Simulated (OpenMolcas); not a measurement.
**A workflow on BN (SMILES B#N)**

Wanted: a series of 8 runs (ROHF/cc-pVTZ, CASSCF(8,8)/cc-pVTZ, CASPT2(8,8)/cc-pVTZ, CASPT2[IPEA 0](8,8)/cc-pVTZ, SC-NEVPT2(8,8)/cc-pVTZ, PC-NEVPT2(8,8)/cc-pVTZ, MC-PDFT[tPBE](8,8)/cc-pVTZ, MC-PDFT[ftPBE](8,8)/cc-pVTZ) of BN. 

The calculation is run with OpenMolcas 26.06.

### Step 1. The molecule

The species is BN (2 atoms), meant as a triplet with charge 0. SMILES: `B#N`. The B1–N2 distance was set to 2.894 Å, away from the relaxed value.

### Step 2. A single-point energy at ROHF/cc-pVTZ (run 1)

File geom.xyz:

```xyz
2

B      0.000000     0.000000    -1.602050
N      0.000000     0.000000     1.291950
```

File step1.input:

```
>>> EXPORT MOLCAS_PRINT=2
&GATEWAY
BasLib = $CurrDir
Coord = geom.xyz
Basis = cc-pVTZ
Group = NoSym
&SEWARD
&SCF
UHF
Spin = 3
PrOrbitals = 1 1
&RASSCF
FileOrb = $Project.UnaOrb
Spin = 3
Nactel = 2 0 0
Inactive = 5
Ras2 = 2
OutOrbitals = Canonical
OrbListing = NoCore
```

The basis set cc-pVTZ is read from a file made from the Basis Set Exchange's data (not shown).

The run is started by

```sh
export MOLCAS_MEM=1860
pymolcas step1.input > step1.log
```

Output:

```text
--- Start Module: gateway ---
[...]
--- Stop Module: gateway /rc=_RC_ALL_IS_WELL_ ---
[...]
      Basis functions           60
[...]
--- Start Module: scf ---
[...]
       Convergence after  17 Iterations
[...]
::    Total SCF energy                                -78.9301344621
[...]
      Total spin, S                                     1.2908723185
[...]
--- Stop Module: scf /rc=_RC_ALL_IS_WELL_ ---
--- Start Module: rasscf ---
[...]
      Number of active orbitals                  2
[...]
      Spin quantum number                      1.0
[...]
      Active orbitals                            2
[...]
      Number of CSFs                             1
[...]
      Number of root(s) required                 1
[...]
      Convergence after 13 iterations
[...]
      printout of CI-coefficients larger than  0.05 for root  1
      energy=     -78.816286
      conf/sym  11     Coeff  Weight
             1  uu   1.00000 1.00000
      Natural orbitals and occupation numbers for root  1
      sym 1:   1.000000   1.000000
      ************************************************************************************************************************
      *                                                    Final results                                                     *
[...]
::    RASSCF root number  1 Total energy:    -78.81628614
[...]
      Total electronic charge=   12.000000
      Total            charge=   -0.000000
[...]
      Dipole Moment (debye):
      Origin of the operator (angstrom)=    0.0000    0.0000    0.0181
                   X= -3.1494E-13               Y=  2.1472E-13               Z= -4.2625E+00           Total=  4.2625E+00
      Quadrupole Moment (debye*angstrom):
[...]
--- Stop Module: rasscf /rc=_RC_ALL_IS_WELL_ ---
[...]
```

Wall time 2.4 s (1 thread of Intel Xeon 6975P-C (Granite Rapids), shared host); peak memory 0.39 GiB.

### Step 3. A single-point energy at CASSCF(8,8)/cc-pVTZ (run 2)

geom.xyz is that of step 2.

File step2.inp:

```
&GATEWAY
  BasLib
  $CurrDir
  Coord
  geom.xyz
  Basis
  cc-pVTZ
  Group
  NoSym

&SEWARD

&RASSCF
  FileOrb
  $CurrDir/step1.RasOrb
  Spin
  3
  Nactel
  8 0 0
  Inactive
  2
  Ras2
  8
  OrbListing
  NoCore
```

The basis set cc-pVTZ is read from a file made from the Basis Set Exchange's data (not shown).

The run is started by

```sh
export MOLCAS_MEM=1860
pymolcas step2.inp > step2.log
```

Output:

```text
--- Start Module: gateway ---
[...]
--- Stop Module: gateway /rc=_RC_ALL_IS_WELL_ ---
--- Start Module: seward ---
[...]
      Basis functions           60
--- Stop Module: seward /rc=_RC_ALL_IS_WELL_ ---
--- Start Module: rasscf ---
[...]
      Number of active orbitals                  8
[...]
      Spin quantum number                      1.0
[...]
      Active orbitals                            8
[...]
      Number of CSFs                          2352
[...]
      Number of root(s) required                 1
[...]
      Convergence after 12 iterations
[...]
      printout of CI-coefficients larger than  0.05 for root  1
      energy=     -78.962969
      conf/sym  11111111     Coeff  Weight
             1  222uu000  -0.74307 0.55216
            26  22udu00u   0.32070 0.10285
            86  22uud00u  -0.18516 0.03428
            89  22uuu00d  -0.26630 0.07091
           266  220uu002   0.42469 0.18036
           318  202uu200   0.12443 0.01548
[...]
      Natural orbitals and occupation numbers for root  1
      sym 1:   1.999390   1.887899   1.392261   0.999873   0.999873   0.057889   0.057889   0.604926
      ************************************************************************************************************************
      *                                                    Final results                                                     *
[...]
::    RASSCF root number  1 Total energy:    -78.96296900
[...]
      Total electronic charge=   12.000000
      Total            charge=   -0.000000
[...]
      Dipole Moment (debye):
      Origin of the operator (angstrom)=    0.0000    0.0000    0.0181
                   X=  1.5659E-08               Y= -1.7729E-07               Z= -4.4284E-01           Total=  4.4284E-01
      Quadrupole Moment (debye*angstrom):
[...]
--- Stop Module: rasscf /rc=_RC_ALL_IS_WELL_ ---
[...]
```

It took 2.1 s on 1 thread of Intel Xeon 6975P-C (Granite Rapids), shared host; peak memory 0.39 GiB.

Runs 3 to 6 aren't shown in full; the table further down has their settings and results.

### Step 4. A single-point energy at MC-PDFT[tPBE](8,8)/cc-pVTZ (run 7)

geom.xyz is that of step 3.

File step7.inp:

```
&GATEWAY
  BasLib=$CurrDir
  Coord=geom.xyz
  Basis=cc-pVTZ
  Group=NoSym

&SEWARD

&RASSCF
  FileOrb=$CurrDir/step2.RasOrb
  Spin=3
  Nactel=8 0 0
  Inactive=2
  Ras2=8
  OrbListing=NoCore

&MCPDFT
  KSDFT=T:PBE
```

The basis set cc-pVTZ is read from a file made from the Basis Set Exchange's data (not shown).

The run is started by

```sh
export MOLCAS_MEM=1860
pymolcas step7.inp > step7.log
```

Output:

```text
--- Start Module: gateway ---
[...]
--- Stop Module: gateway /rc=_RC_ALL_IS_WELL_ ---
[...]
      Basis functions           60
[...]
--- Start Module: rasscf ---
[...]
      Number of active orbitals                  8
[...]
      Spin quantum number                      1.0
[...]
      Active orbitals                            8
[...]
      Number of CSFs                          2352
[...]
      Number of root(s) required                 1
[...]
      Convergence after  7 iterations
[...]
      printout of CI-coefficients larger than  0.05 for root  1
      energy=     -78.962969
      conf/sym  11111111     Coeff  Weight
             1  222uu000  -0.74305 0.55212
            26  22udu00u   0.32072 0.10286
            86  22uud00u  -0.18516 0.03429
            89  22uuu00d  -0.26631 0.07092
           266  220uu002   0.42471 0.18038
           318  202uu200   0.12443 0.01548
[...]
      Natural orbitals and occupation numbers for root  1
      sym 1:   1.999390   1.887895   1.392202   0.999872   0.999872   0.057891   0.057890   0.604987
      ************************************************************************************************************************
      *                                                    Final results                                                     *
[...]
::    RASSCF root number  1 Total energy:    -78.96296900
[...]
      Total electronic charge=   12.000000
      Total            charge=   -0.000000
[...]
      Dipole Moment (debye):
      Origin of the operator (angstrom)=    0.0000    0.0000    0.0181
                   X=  6.7766E-09               Y= -1.1848E-07               Z= -4.4255E-01           Total=  4.4255E-01
      Quadrupole Moment (debye*angstrom):
[...]
--- Stop Module: rasscf /rc=_RC_ALL_IS_WELL_ ---
--- Start Module: mcpdft ---
[...]
 ###    WARNING: Deprecation warning: KSDF should be replaced                ###
 ###    with FUNC keyword                                                    ###
 ###############################################################################
[...]
::    MCPDFT root number  1 Total energy:    -79.14770094
--- Stop Module: mcpdft /rc=_RC_ALL_IS_WELL_ ---
[...]
```

It took 1.9 s on 1 thread of Intel Xeon 6975P-C (Granite Rapids), shared host; peak memory 0.39 GiB.

### Step 5. The energy at MC-PDFT[ftPBE](8,8)/cc-pVTZ (run 8)

geom.xyz is that of step 4.

File step8.input:

```
* BN MC-PDFT
&GATEWAY
BasLib=$CurrDir
Coord=geom.xyz
Basis=cc-pVTZ
Group=NoSym
&SEWARD
&RASSCF
FileOrb=$CurrDir/step2.RasOrb
Spin=3
Nactel=8 0 0
Inactive=2
Ras2=8
OrbListing=NoCore
&MCPDFT
KSDFT=FT:PBE
```

The basis set cc-pVTZ is read from a file made from the Basis Set Exchange's data (not shown).

The run is started by

```sh
export MOLCAS_MEM=1860
pymolcas step8.input > step8.log
```

Output:

```text
--- Start Module: gateway ---
[...]
--- Stop Module: gateway /rc=_RC_ALL_IS_WELL_ ---
[...]
      Basis functions           60
[...]
--- Start Module: rasscf ---
[...]
      Number of active orbitals                  8
[...]
      Spin quantum number                      1.0
[...]
      Active orbitals                            8
[...]
      Number of CSFs                          2352
[...]
      Number of root(s) required                 1
[...]
      Convergence after  7 iterations
[...]
      printout of CI-coefficients larger than  0.05 for root  1
      energy=     -78.962969
      conf/sym  11111111     Coeff  Weight
             1  222uu000  -0.74305 0.55212
            26  22udu00u   0.32072 0.10286
            86  22uud00u  -0.18516 0.03429
            89  22uuu00d  -0.26631 0.07092
           266  220uu002   0.42471 0.18038
           318  202uu200   0.12443 0.01548
[...]
      Natural orbitals and occupation numbers for root  1
      sym 1:   1.999390   1.887895   1.392202   0.999872   0.999872   0.057891   0.057890   0.604987
      ************************************************************************************************************************
      *                                                    Final results                                                     *
[...]
::    RASSCF root number  1 Total energy:    -78.96296900
[...]
      Total electronic charge=   12.000000
      Total            charge=   -0.000000
[...]
      Dipole Moment (debye):
      Origin of the operator (angstrom)=    0.0000    0.0000    0.0181
                   X=  6.7766E-09               Y= -1.1848E-07               Z= -4.4255E-01           Total=  4.4255E-01
      Quadrupole Moment (debye*angstrom):
[...]
--- Stop Module: rasscf /rc=_RC_ALL_IS_WELL_ ---
--- Start Module: mcpdft ---
[...]
 ###    WARNING: Deprecation warning: KSDF should be replaced                ###
 ###    with FUNC keyword                                                    ###
 ###############################################################################
[...]
::    MCPDFT root number  1 Total energy:    -79.17231958
--- Stop Module: mcpdft /rc=_RC_ALL_IS_WELL_ ---
[...]
```

Run time: 2 s. Hardware: 1 thread of Intel Xeon 6975P-C (Granite Rapids), shared host; peak memory 0.39 GiB.

### Step 6. Overview of the runs

```csv
run,level,active rule,inactive,energy (Eh),dipole moment (D) of the reference,wall time
1,ROHF/cc-pVTZ,–,–,-78.816286,4.26,2.4 s
2,"CASSCF(8,8)/cc-pVTZ",full valence,2,-78.962969,0.44,2.1 s
3,"CASPT2(8,8)/cc-pVTZ",full valence,2,-79.099655,0.44,2.2 s
4,"CASPT2[IPEA 0](8,8)/cc-pVTZ",full valence,2,-79.109521,0.44,2.4 s
5,"SC-NEVPT2(8,8)/cc-pVTZ",full valence,2,-79.089459,0.44,2.5 s
6,"PC-NEVPT2(8,8)/cc-pVTZ",full valence,2,-79.090934,0.44,2.5 s
7,"MC-PDFT[tPBE](8,8)/cc-pVTZ",full valence,2,-79.147701,0.44,1.9 s
8,"MC-PDFT[ftPBE](8,8)/cc-pVTZ",full valence,2,-79.172320,0.44,2 s
```

### Step 7. Outcome

```
                                                          quantity         value
                  run 8, MC-PDFT[ftPBE](8,8)/cc-pVTZ: total energy  -79.17232 Eh
run 8, MC-PDFT[ftPBE](8,8)/cc-pVTZ: dipole moment (CASSCF density)        0.44 D
```

Below the ROHF energy at the same shape and in the same basis (cc-pVTZ): CASSCF(8,8) -146.7 mEh; CASPT2(8,8) -283.4 mEh; CASPT2[IPEA 0](8,8) -293.2 mEh; SC-NEVPT2(8,8) -273.2 mEh; PC-NEVPT2(8,8) -274.6 mEh. Active-space methods hold only the correlation inside their space unless a perturbation or CI step follows. All runs together took 18 s, the longest 2.5 s.
